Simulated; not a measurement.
## Volume per atom (Å³) in related cells

A. AlNi3 (Cu3Au type, Pm-3m)
B. AlNi3 (Cu3Au type, Pm-3m), parallel moments

Plane-wave PAW calculations with the program, its PAW set soft_1. Each column's cells are at rest at that level. The structures are the rest points that the relaxations reached, not proven lowest.

```csv
cell,PBE,r2SCAN (own geometry)
A,11.34,10.95
B,11.35,10.98
```

With PBE the value differs by no more than 0.01 Å³ between the cells. With r2SCAN (own geometry) the value differs by no more than 0.03 Å³ between the cells.
